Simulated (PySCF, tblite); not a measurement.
# C3H7F: metal-cation adducts, NMR shifts, part 2 of 3

tblite 0.8.0 and PySCF 2.14.0. Atoms count from 0. Earlier steps stand in the parts before.

## Step 12: Vibrational analysis with GFN2-xTB

Job settings and geometry (Å):

```
{"job": {"kind": "ir", "xc": "GFN2-xTB", "basis": "xTB"}, "charge": 1, "multiplicity": 1}
C     -1.085313    -0.360011    -0.255117
C      0.095499     0.578188    -0.034068
C      1.381581    -0.163299     0.256588
F      1.784281    -0.875546    -0.894734
H     -1.261598    -0.961149     0.635384
H     -1.985168     0.214963    -0.456904
H     -0.906498    -1.028921    -1.112809
H      0.240123     1.217666    -0.911157
H     -0.114994     1.218544     0.824424
H      1.260163    -0.912613     1.042531
H      2.206169     0.510869     0.489628
K      0.999766    -1.868685    -2.703948
```

What it wrote:

```text
mode    cm-1     km/mol
  1      33.2     11.88
  2      42.6     11.69
  3     125.0      3.97
  4     173.5      8.86
  5     215.5      5.19
  6     323.8      5.08
  7     467.6      7.82
  8     794.0      3.14
  9     893.0     28.51
 10     902.9     26.08
 11     948.2     61.62
 12    1071.9     23.47
 13    1102.2      0.98
 14    1126.3      2.98
 15    1201.4      8.57
 16    1234.4      2.32
 17    1299.1      0.75
 18    1333.7      1.78
 19    1393.6     10.45
 20    1422.7      8.80
 21    1441.4      1.66
 22    1449.5     12.58
 23    1480.9      7.00
 24    2830.2    170.20
 25    2938.8     18.83
 26    2963.7     16.86
 27    2992.1      1.95
 28    2999.6      8.75
 29    3023.0     16.22
 30    3048.2      4.44
ZPE 246.863  H(298)-E 268.811  G(298)-E 162.597 kJ/mol  S 356.24 J/(mol K)
```

The strongest bands and the atoms that carry them (share of the mass-weighted mode):

```tsv
cm⁻¹	km/mol	atoms
893	28.5	C2 35 %, H10 19 %, F3 15 %, C0 10 %
903	26.1	C2 18 %, H4 18 %, H9 15 %, H7 12 %
948	61.6	C2 28 %, H5 26 %, C0 15 %
1072	23.5	H8 26 %, C1 18 %, H6 13 %, C2 12 %
2830	170.2	H6 92 %
2939	18.8	H7 85 %
2964	16.9	H9 85 %
3023	16.2	H4 89 %
```

## Step 13: Optimising the geometry at PBE0-D3(BJ)/def2-SVP

This step treats C3H7FK+, `CCCF.[K+]`.

The job, as its differences from that of step 12:

```diff
@@ -1,2 +1,2 @@
-{"job": {"kind": "ir", "xc": "GFN2-xTB", "basis": "xTB"}, "charge": 1, "multiplicity": 1}
+{"job": {"xc": "PBE0", "basis": "def2-SVP", "d3": "d3bj", "grid": 1, "kind": "geom"}, "charge": 1, "multiplicity": 1}
 C     -1.085313    -0.360011    -0.255117
```

What it wrote:

```text
step   0  E = -817.49711347  max force = 0.025346
step   1  E = -817.50428733  max force = 0.005185
step   2  E = -817.50580395  max force = 0.001755
step   3  E = -817.50636442  max force = 0.002340
step   4  E = -817.50645654  max force = 0.000818
step   5  E = -817.50636717  max force = 0.001544
step   6  E = -817.50623868  max force = 0.000966
step   7  E = -817.50627900  max force = 0.000840
step   8  E = -817.50631264  max force = 0.000759
step   9  E = -817.50635207  max force = 0.000725
step  10  E = -817.50635731  max force = 0.000379
step  11  E = -817.50635980  max force = 0.000332
optimisation converged
```

Wall time 52 s (1 thread of Arm Neoverse V1, shared host).

The steps of the relaxation: (the energy doesn't fall at every step)

```tsv
step	energy from step 0 (eV)	largest force component (eV/Å)
0	0.0000	1.3033
1	-0.1952	0.2666
2	-0.2365	0.0902
3	-0.2517	0.1203
4	-0.2542	0.0421
5	-0.2518	0.0794
6	-0.2483	0.0497
7	-0.2494	0.0432
8	-0.2503	0.0390
9	-0.2514	0.0373
10	-0.2515	0.0195
11	-0.2516	0.0171
```

Distances of close pairs at the start and the end, largest changes first:

```tsv
bond	before (Å)	after (Å)	change (Å)
H6–K11	2.621	3.424	+0.803
F3–K11	2.208	2.461	+0.253
C0–H4	1.089	1.101	+0.012
C0–H5	1.087	1.099	+0.012
C1–H8	1.091	1.103	+0.012
C2–F3	1.412	1.424	+0.012
C1–C2	1.513	1.503	-0.009
C2–H10	1.090	1.099	+0.008
```

The final coordinates are the input of the step that follows.

```tsv
at the end point	value
point group (found at 0.08 Å tolerance)	C1
rotational constants (GHz, main isotopes)	6.312, 1.443, 1.231
```

## Step 14: Single point (C₃H₇FK+): wB97X-D3(BJ)/def2-TZVP

Geometry: PBE0-D3(BJ)/def2-SVP.

Job settings and geometry (Å):

```
{"job": {"kind": "sp", "xc": "wB97X", "basis": "def2-TZVP", "d3": "d3bj", "grid": 2}, "charge": 1, "multiplicity": 1}
C     -1.141078    -0.229446    -0.080526
C      0.133577     0.593652     0.021581
C      1.397652    -0.213009     0.130324
F      1.577014    -1.008617    -1.037015
H     -1.242714    -0.926569     0.765778
H     -2.028252     0.419298    -0.081679
H     -1.182972    -0.823084    -1.009261
H      0.219775     1.293980    -0.826640
H      0.096418     1.227913     0.923537
H      1.372531    -0.921124     0.972043
H      2.293935     0.417870     0.206099
K      1.113020    -2.258092    -3.105563
```

What it wrote:

```text
coarse grid: 11096 points
cycle   1  E = -818.2753740945  dE =  4.282e-01  |g| = 5.183e-01  |ddm| = 2.227e+00
cycle   2  E = -818.2789081804  dE = -3.534e-03  |g| = 5.701e-01  |ddm| = 4.943e-01
cycle   3  E = -818.3241888759  dE = -4.528e-02  |g| = 3.856e-02  |ddm| = 2.455e-01
cycle   4  E = -818.3244820444  dE = -2.932e-04  |g| = 1.705e-02  |ddm| = 4.222e-02
cycle   5  E = -818.3245451255  dE = -6.308e-05  |g| = 3.152e-03  |ddm| = 1.735e-02
cycle   6  E = -818.3245478118  dE = -2.686e-06  |g| = 4.951e-04  |ddm| = 3.915e-03
final grid: 95512 points
cycle   7  E = -818.3157339849  dE = -1.216e-04  |g| = 4.791e-03  |ddm| = 2.712e-02
cycle   8  E = -818.3157357395  dE = -1.755e-06  |g| = 3.732e-03  |ddm| = 4.663e-03
cycle   9  E = -818.3157376264  dE = -1.887e-06  |g| = 7.259e-04  |ddm| = 1.918e-03
cycle  10  E = -818.3157377006  dE = -7.421e-08  |g| = 2.576e-04  |ddm| = 5.368e-04
cycle  11  E = -818.3157377153  dE = -1.469e-08  |g| = 3.283e-05  |ddm| = 2.119e-04
cycle  12  E = -818.3157377158  dE = -5.243e-10  |g| = 9.369e-06  |ddm| = 7.396e-05
converged SCF energy = -818.3157377158
```

Run time: 9.1 s. Hardware: 1 thread of Arm Neoverse V1, shared host; peak memory 0.94 GiB.

## Step 15: Geometry optimisation with GFN2-xTB

This step treats C₃H₇FNa+, `CCCF.[Na+]`.

Job settings and geometry (Å):

```
{"job": {"kind": "relax", "xc": "GFN2-xTB", "basis": "xTB"}, "charge": 1, "multiplicity": 1}
C     -1.253600    -0.204000    -0.080800
C     -0.006500     0.628100     0.038400
C      1.271700    -0.236600     0.078000
F      1.350000    -0.943700    -1.108400
H     -1.398600    -0.892500     0.785300
H     -2.171200     0.444800    -0.127100
H     -1.241100    -0.795900    -1.005200
H      0.092900     1.352600    -0.762200
H     -0.001500     1.206900     0.990100
H      1.229100    -0.941600     0.927200
H      2.151400     0.393400     0.160600
Na     2.413800    -2.231400    -2.741600
```

What it wrote:

```text
step      E/eV     max force
  0    -396.47581    1.611
  1    -396.57003    0.547
  2    -396.58635    0.388
  3    -396.60139    0.395
  4    -396.61346    0.441
  5    -396.62990    0.416
  6    -396.64601    0.360
  7    -396.66032    0.379
  8    -396.67370    0.393
  9    -396.68786    0.354
 10    -396.69963    0.260
 11    -396.70782    0.221
 12    -396.71322    0.196
 13    -396.71731    0.170
 14    -396.72045    0.127
 15    -396.72249    0.103
 16    -396.72418    0.112
 17    -396.72610    0.139
 18    -396.72844    0.156
 19    -396.73150    0.149
 20    -396.73540    0.203
 21    -396.73987    0.198
 22    -396.74454    0.165
 23    -396.74920    0.176
 24    -396.75441    0.204
 25    -396.76056    0.227
 26    -396.76766    0.234
 27    -396.77434    0.221
 28    -396.78278    0.264
 29    -396.79142    0.307
 30    -396.79830    0.213
 31    -396.80155    0.168
 32    -396.80300    0.095
 33    -396.80479    0.105
 34    -396.80692    0.108
 35    -396.80855    0.095
 36    -396.81002    0.085
 37    -396.81162    0.098
 38    -396.81448    0.109
 39    -396.81832    0.152
 40    -396.82216    0.163
 41    -396.82504    0.157
 42    -396.82712    0.148
 43    -396.82957    0.140
 44    -396.83313    0.158
 45    -396.83648    0.138
 46    -396.83832    0.115
 47    -396.83924    0.075
 48    -396.83987    0.059
 49    -396.84038    0.045
 50    -396.84061    0.033
 51    -396.84072    0.027
 52    -396.84084    0.027
 53    -396.84096    0.028
 54    -396.84104    0.021
 55    -396.84107    0.020
 56    -396.84110    0.018
 57    -396.84115    0.018
 58    -396.84119    0.018
 59    -396.84123    0.014
 60    -396.84125    0.013
 61    -396.84126    0.009
```

Relaxation path: (not every step is listed)

```tsv
step	energy from step 0 (eV)	largest force (eV/Å)
0	0.0000	1.6108
1	-0.0942	0.5470
2	-0.1105	0.3879
3	-0.1256	0.3947
4	-0.1376	0.4412
5	-0.1541	0.4164
6	-0.1702	0.3603
7	-0.1845	0.3787
8	-0.1979	0.3931
12	-0.2374	0.1960
16	-0.2484	0.1116
20	-0.2596	0.2033
24	-0.2786	0.2041
28	-0.3070	0.2637
32	-0.3272	0.0948
36	-0.3342	0.0845
40	-0.3463	0.1628
44	-0.3573	0.1583
48	-0.3641	0.0591
52	-0.3650	0.0275
56	-0.3653	0.0177
57	-0.3653	0.0180
58	-0.3654	0.0178
59	-0.3654	0.0136
60	-0.3654	0.0130
61	-0.3654	0.0091
```

Distances of close pairs at the start and the end, largest changes first:

```tsv
bond	before (Å)	after (Å)	change (Å)
F3–Na11	2.336	1.955	-0.381
C2–F3	1.383	1.424	+0.040
C0–H5	1.125	1.086	-0.039
C1–C2	1.544	1.511	-0.032
C0–H4	1.116	1.088	-0.028
C1–H8	1.114	1.091	-0.023
C0–C1	1.504	1.524	+0.020
C2–H9	1.105	1.092	-0.013
```

The next job starts from the end point, and lists it.

## Step 16: Infrared spectrum with GFN2-xTB

Job settings and geometry (Å):

```
{"job": {"kind": "ir", "xc": "GFN2-xTB", "basis": "xTB"}, "charge": 1, "multiplicity": 1}
C     -1.117611    -0.326205    -0.212015
C      0.082836     0.591566    -0.014488
C      1.358758    -0.174955     0.247139
F      1.692855    -0.926228    -0.915259
H     -1.281855    -0.935900     0.674086
H     -2.012810     0.263494    -0.386127
H     -0.968851    -0.987745    -1.082202
H      0.220209     1.226185    -0.895932
H     -0.095909     1.235778     0.848045
H      1.249034    -0.910550     1.046130
H      2.213444     0.477039     0.428653
Na     1.096417    -1.752366    -2.583831
```

What it wrote:

```text
mode    cm-1     km/mol
  1      54.9     20.01
  2      76.0     25.67
  3     138.9      5.71
  4     219.2      5.37
  5     249.1     18.07
  6     322.8      5.66
  7     470.3      9.42
  8     793.0      8.29
  9     877.3     73.22
 10     899.1      9.06
 11     940.6     41.99
 12    1067.3     18.96
 13    1102.8      1.29
 14    1124.9      3.75
 15    1194.3      8.67
 16    1232.4      2.59
 17    1289.4      0.98
 18    1332.5      1.65
 19    1399.0     10.61
 20    1415.0      8.20
 21    1441.4      2.81
 22    1450.9     11.27
 23    1480.5      7.93
 24    2827.0    179.84
 25    2944.9     20.41
 26    2973.7     10.95
 27    2992.9      3.15
 28    3003.3      5.06
 29    3035.2     13.53
 30    3060.9      3.30
ZPE 247.683  H(298)-E 268.963  G(298)-E 166.271 kJ/mol  S 344.43 J/(mol K)
```

Which atoms move in the most intense modes:

```tsv
cm⁻¹	km/mol	atoms
55	20.0	F3 30 %, Na11 24 %, C1 16 %
76	25.7	Na11 44 %, C0 22 %, F3 19 %
249	18.1	Na11 37 %, F3 36 %
877	73.2	C2 39 %, F3 25 %
941	42.0	H5 28 %, C2 25 %, C0 17 %, C1 10 %
1067	19.0	H8 30 %, C1 17 %, H6 12 %, H5 12 %
2827	179.8	H6 93 %
2945	20.4	H7 87 %
```

## Step 17: Relaxing the molecule at PBE0-D3(BJ)/def2-SVP

This step treats C3H7FNa+, `CCCF.[Na+]`.

The job, as its differences from that of step 16:

```diff
@@ -1,2 +1,2 @@
-{"job": {"kind": "ir", "xc": "GFN2-xTB", "basis": "xTB"}, "charge": 1, "multiplicity": 1}
+{"job": {"xc": "PBE0", "basis": "def2-SVP", "d3": "d3bj", "grid": 1, "kind": "geom"}, "charge": 1, "multiplicity": 1}
 C     -1.117611    -0.326205    -0.212015
```

What it wrote:

```text
step   0  E = -379.93460714  max force = 0.016558
step   1  E = -379.93683418  max force = 0.007515
step   2  E = -379.93819271  max force = 0.003808
step   3  E = -379.93848075  max force = 0.004150
step   4  E = -379.93875867  max force = 0.000413
step   5  E = -379.93890841  max force = 0.000442
step   6  E = -379.93910593  max force = 0.000622
step   7  E = -379.93912341  max force = 0.000351
step   8  E = -379.93912825  max force = 0.000316
optimisation converged
```

It took 32 s on 1 thread of Arm Neoverse V1, shared host.

The steps of the relaxation:

```tsv
step	energy from step 0 (eV)	largest force component (eV/Å)
0	0.0000	0.8514
1	-0.0606	0.3864
2	-0.0976	0.1958
3	-0.1054	0.2134
4	-0.1130	0.0212
5	-0.1170	0.0227
6	-0.1224	0.0320
7	-0.1229	0.0180
8	-0.1230	0.0162
```

Distances of close pairs at the start and the end, largest changes first:

```tsv
bond	before (Å)	after (Å)	change (Å)
F3–Na11	1.955	2.087	+0.132
C2–F3	1.424	1.441	+0.017
C0–H4	1.088	1.101	+0.013
C1–H8	1.091	1.104	+0.013
C0–H5	1.086	1.099	+0.013
C1–C2	1.511	1.499	-0.012
C2–H10	1.090	1.098	+0.008
C1–H7	1.095	1.103	+0.008
```

The final coordinates are the input of the step that follows.

```tsv
at the end point	value
point group (found at 0.08 Å tolerance)	C1
rotational constants (GHz, main isotopes)	8.260, 1.880, 1.626
```

## Step 18: Single point (C₃H₇FNa+): wB97X-D3(BJ)/def2-TZVP

Geometry: PBE0-D3(BJ)/def2-SVP.

Job settings and geometry (Å):

```
{"job": {"kind": "sp", "xc": "wB97X", "basis": "def2-TZVP", "d3": "d3bj", "grid": 2}, "charge": 1, "multiplicity": 1}
C     -1.164141    -0.203001     0.185636
C      0.146396     0.566917     0.144792
C      1.359164    -0.279489    -0.100071
F      1.264450    -0.908340    -1.392864
H     -1.140871    -0.997953     0.947329
H     -2.002252     0.464453     0.428728
H     -1.396159    -0.673082    -0.783119
H      0.110847     1.376542    -0.603445
H      0.322408     1.068490     1.112373
H      1.454622    -1.110527     0.613329
H      2.291280     0.300992    -0.128506
Na     1.183932    -1.815651    -3.270480
```

What it wrote:

```text
coarse grid: 10312 points
cycle   1  E = -380.6233048001  dE =  4.556e-01  |g| = 5.149e-01  |ddm| = 2.201e+00
cycle   2  E = -380.6288166688  dE = -5.512e-03  |g| = 5.503e-01  |ddm| = 4.540e-01
cycle   3  E = -380.6711041126  dE = -4.229e-02  |g| = 4.315e-02  |ddm| = 2.306e-01
cycle   4  E = -380.6714407443  dE = -3.366e-04  |g| = 1.872e-02  |ddm| = 4.157e-02
cycle   5  E = -380.6715134669  dE = -7.272e-05  |g| = 2.821e-03  |ddm| = 1.794e-02
cycle   6  E = -380.6715158007  dE = -2.334e-06  |g| = 6.590e-04  |ddm| = 3.857e-03
final grid: 94152 points
cycle   7  E = -380.6736980698  dE = -9.681e-05  |g| = 3.474e-03  |ddm| = 2.657e-02
cycle   8  E = -380.6736996095  dE = -1.540e-06  |g| = 1.783e-03  |ddm| = 3.504e-03
cycle   9  E = -380.6737002349  dE = -6.254e-07  |g| = 3.462e-04  |ddm| = 1.219e-03
cycle  10  E = -380.6737002661  dE = -3.120e-08  |g| = 7.571e-05  |ddm| = 3.746e-04
cycle  11  E = -380.6737002674  dE = -1.222e-09  |g| = 2.604e-05  |ddm| = 7.211e-05
converged SCF energy = -380.6737002674
```

Run time: 8.6 s. Hardware: 1 thread of Arm Neoverse V1, shared host; peak memory 0.93 GiB.

## Step 19: Metal-cation adducts: wB97X-D3(BJ)/def2-TZVP

This step combines the energies above: geometries from PBE0-D3(BJ)/def2-SVP, zero-point and thermal terms from GFN2-xTB.

Job settings and geometry (Å):

```
{"job": {"kind": "mc", "partners": ["Ga+", "K+", "Na+"], "geom": {"xc": "PBE0", "basis": "def2-SVP", "d3": "d3bj", "grid": 1}, "level": {"xc": "wB97X", "basis": "def2-TZVP", "d3": "d3bj"}}, "charge": 0, "multiplicity": 1}
C     -1.269849    -0.197873    -0.075505
C      0.004192     0.619472     0.061451
C      1.254260    -0.228958     0.074845
F      1.352533    -0.958348    -1.087824
H     -1.395335    -0.888675     0.773913
H     -2.160190     0.446487    -0.118357
H     -1.241527    -0.801739    -0.994226
H      0.081491     1.343587    -0.767203
H     -0.010547     1.213720     0.991288
H      1.238494    -0.938907     0.921884
H      2.158311     0.397389     0.167494
```

Output (the driver's rows laid out field by field):

```text
metal-cation adducts, wB97X-D3(BJ)/def2-TZVP // PBE0-D3(BJ)/def2-SVP

row 1
  formula                 C3H7FGa
  charge                  1
  multiplicity            1
  smiles                  CCCF.[Ga+]
  kept                    yes
  pieces                  2
  point_group             C1
  partner                 Ga+
  start_atom              3
  nearest                 3 F 2.135
  parent_bonds_kept       yes
  electronic              111.05
  enthalpy                113.1
  free_energy             83.22
  partner_charge          0.783

row 2
  formula                 C3H7FK
  charge                  1
  multiplicity            1
  smiles                  CCCF.[K+]
  kept                    yes
  pieces                  1
  point_group             C1
  partner                 K+
  start_atom              3
  bound_to                3 F 2.461
  nearest                 3 F 2.461
  parent_bonds_kept       yes
  faults                  thermal_terms_from_another_structure
  electronic              77.3
  enthalpy                79.3
  free_energy             51.69

row 3
  formula                 C3H7FNa
  charge                  1
  multiplicity            1
  smiles                  CCCF.[Na+]
  kept                    yes
  pieces                  1
  point_group             C1
  partner                 Na+
  start_atom              3
  bound_to                3 F 2.087
  nearest                 3 F 2.087
  parent_bonds_kept       yes
  electronic              102.9
  enthalpy                104.76
  free_energy             75.42
  partner_charge          0.957
```

Wall time 3.4 min (1 thread of Arm Neoverse V1, shared host).

Some single points behind these values are not shown above.

Energy given off on binding (kJ/mol, gas phase, 298 K for the thermal columns):

```tsv
partner	nearest atom	electronic	enthalpy	free energy
Ga+	F3, 2.13 Å	111.0	113.1	83.2
K+	F3, 2.46 Å	77.3	79.3	51.7
Na+	F3, 2.09 Å	102.9	104.8	75.4
```

The driver flags rows whose values are rough: thermal terms taken from another structure (K+).

## Step 20: NMR shifts: GIAO PBE0/pcSseg-1

The job, as its differences from that of step 19:

```diff
@@ -1,2 +1,2 @@
-{"job": {"kind": "mc", "partners": ["Ga+", "K+", "Na+"], "geom": {"xc": "PBE0", "basis": "def2-SVP", "d3": "d3bj", "grid": 1}, "level": {"xc": "wB97X", "basis": "def2-TZVP", "d3": "d3bj"}}, "charge": 0, "multiplicity": 1}
+{"job": {"kind": "nmr", "xc": "PBE0", "basis": "pcSseg-1", "pop": false}, "charge": 0, "multiplicity": 1}
 C     -1.269849    -0.197873    -0.075505
```

With the program's defaults for keys left out, this is: GIAO PBE0/pcSseg-1 NMR shielding, non-relativistic, gas phase.

What it wrote:

```text
coarse grid: 8688 points
cycle   1  E = -218.0318266266  dE =  1.804e-01  |g| = 4.814e-01  |ddm| = 2.595e+00
cycle   2  E = -218.0083557794  dE =  2.347e-02  |g| = 6.384e-01  |ddm| = 7.469e-01
cycle   3  E = -218.0753406960  dE = -6.698e-02  |g| = 4.745e-02  |ddm| = 4.251e-01
cycle   4  E = -218.0756535389  dE = -3.128e-04  |g| = 2.438e-02  |ddm| = 4.229e-02
cycle   5  E = -218.0757832663  dE = -1.297e-04  |g| = 3.265e-03  |ddm| = 1.913e-02
cycle   6  E = -218.0757854485  dE = -2.182e-06  |g| = 6.016e-04  |ddm| = 2.493e-03
final grid: 82832 points
cycle   7  E = -218.1067861855  dE = -2.518e-05  |g| = 6.730e-03  |ddm| = 1.689e-02
cycle   8  E = -218.1067806118  dE =  5.574e-06  |g| = 8.672e-03  |ddm| = 1.049e-02
cycle   9  E = -218.1067968663  dE = -1.625e-05  |g| = 7.270e-04  |ddm| = 5.679e-03
cycle  10  E = -218.1067969460  dE = -7.967e-08  |g| = 1.899e-04  |ddm| = 6.022e-04
cycle  11  E = -218.1067969516  dE = -5.570e-09  |g| = 2.826e-05  |ddm| = 1.162e-04
cycle  12  E = -218.1067969517  dE = -1.529e-10  |g| = 1.078e-05  |ddm| = 2.575e-05
converged SCF energy = -218.1067969517

GIAO shielding tensors (ppm)
atom      isotropic    diamagn.    paramagn.     s11        s22        s33       span
  0 C      172.577     247.079     -74.502    157.922    174.458    185.351     27.429
  1 C      157.260     248.021     -90.761    147.025    157.510    167.246     20.220
  2 C       99.572     241.685    -142.113     65.146     83.868    149.703     84.557
  3 F      422.612     473.399     -50.787    376.183    436.534    455.120     78.937
  4 H       30.537      29.652       0.885     26.777     27.996     36.836     10.059
  5 H       30.216      28.829       1.387     25.819     27.755     37.075     11.256
  6 H       29.785      29.491       0.294     25.216     28.985     35.155      9.938
  7 H       29.489      30.092      -0.603     25.340     28.089     35.040      9.700
  8 H       30.175      30.344      -0.169     25.810     28.499     36.215     10.405
  9 H       27.070      28.895      -1.825     22.869     27.023     31.316      8.447
 10 H       26.701      28.108      -1.407     22.405     26.822     30.877      8.472
```

It took 4.8 s on 1 thread of Arm Neoverse V1, shared host.

The references, computed at this level on geometries of the same kind, shield at (ppm): 1H TMS 31.27, 13C TMS 184.4, 19F CFCl3 177.2. Their shielding less the atom's gives the shift. The references are single molecules in the gas phase, so shifts against H2O, NH3, PH3, H3PO4 or CFCl3 are not on the usual liquid scales and can be off by tens of ppm. Atoms listed in one row are averaged.

```tsv
atoms	environment	σ (ppm)	δ (ppm)	δ scaled to CDCl3
C2	sp3 CH2 bonded to F	99.6	84.8	81.9
C1	sp3 CH2	157.3	27.1	25.9
C0	methyl carbon	172.6	11.8	11.0
H9, H10	hydrogen on an sp3 CH2 bonded to F	26.89	4.38	4.37
H7, H8	hydrogen on an sp3 CH2	29.83	1.43	1.58
H4, H5, H6	hydrogen on a methyl carbon	30.18	1.09	1.25
F3	fluorine on an sp3 carbon	422.6	-245.4	–
```

The scaled column applies a straight-line fit of computed shieldings to shifts measured in CDCl3, and one for carbons that bear F (root-mean-square error 0.21 ppm for H, 2.0 ppm for C).

[end of part 2 of 3]
